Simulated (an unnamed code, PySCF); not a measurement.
Species: CH₄BO, charge 0, multiplicity 2. It need not be the lowest isomer of its formula. SMILES: BO[CH2]
Structure (B3LYP-D3(BJ)/def2-TZVP (unnamed code) minimum search):
```xyz
7

B      1.2306     0.0706    -0.2622
O      0.0686    -0.2969     0.3394
C     -1.1524     0.1586    -0.0189
H      2.2268    -0.4166     0.1661
H      1.2045     0.8466    -1.1714
H     -1.9842    -0.2216     0.5496
H     -1.2344     0.8625    -0.8352
```
Charge 0, spin multiplicity 2.


Property: enthalpy of formation at 298 K (from the atomisation energy, B3LYP-D3(BJ)/def2-TZVP harmonic zero-point and thermal terms from the unnamed code, and the atoms' enthalpies of formation in the G2/97 table, which holds older values for B and Si; no spin-orbit terms, and no core term in the frozen-core levels), in kcal/mol. Valence correlation only, unless marked. Open shells are spin-unrestricted. Spin-orbit coupling is left out. Non-relativistic unless marked X2C. The coupled-cluster limit lacks core correlation, which all-electron functionals hold. CBS marks a two-point X^-3 extrapolation of the correlation energy; Hartree-Fock from the larger set. [CCSD(T)-MP2]/basis is that difference in the basis named.

```
level                                                                 program  enthalpy of formation at 298 K (kcal/mol)  minus last row
-------------------------------------------------------------  --------------  -----------------------------------------  --------------
HF/6-31G                                                              unnamed                                      172.1           182.9
HF/cc-pVDZ                                                            unnamed                                      148.6           159.4
HF-D3(BJ)/def2-TZVPD                                            PySCF + dftd3                                      120.8           131.6
revPBE-D4/def2-TZVPD                                          unnamed + dftd4                                      -11.5            -0.7
BP86-D4/def2-TZVPD                                              PySCF + dftd4                                      -34.6           -23.8
B3LYP/def2-TZVPD                                                      unnamed                                      -14.4            -3.6
BHLYP-D3(BJ)/def2-TZVPD                                       unnamed + dftd3                                        0.1            10.9
TPSSh-D4/def2-TZVPD                                             PySCF + dftd4                                      -19.1            -8.3
TPSSh/def2-TZVPD                                                        PySCF                                      -17.0            -6.2
HSE06-D3(BJ)/def2-TZVPD                                       unnamed + dftd3                                      -16.1            -5.3
B2PLYP-D3(BJ)/def2-TZVPD                                      unnamed + dftd3                                      -10.0             0.8
RI-MP2/aug-cc-pVTZ                                                    unnamed                                       -8.6             2.2
RI-MP2/CBS(cc-pVTZ,cc-pVQZ)                                           unnamed                                      -20.7            -9.9
SCS-MP2/6-31G*                                                        unnamed                                       35.7            46.5
SCS-MP2/aug-cc-pVDZ                                                   unnamed                                       25.2            36.0
SCS-MP2/aug-cc-pVTZ                                                   unnamed                                       -5.6             5.2
CCSD/6-31G                                                            unnamed                                       87.5            98.3
CCSD(T)/cc-pVTZ                                                       unnamed                                        3.5            14.3
X2C-CCSD(T)/cc-pVTZ-DK                                                unnamed                                        4.1            14.9
RI-MP2/CBS(aug-cc-pVTZ,aug-cc-pVQZ)+[CCSD(T)-MP2]/aug-cc-pVDZ         unnamed                                       -9.9             0.9
RI-MP2/CBS(aug-cc-pVTZ,aug-cc-pVQZ)+[CCSD(T)-MP2]/aug-cc-pVTZ         unnamed                                      -10.8             0.0
```
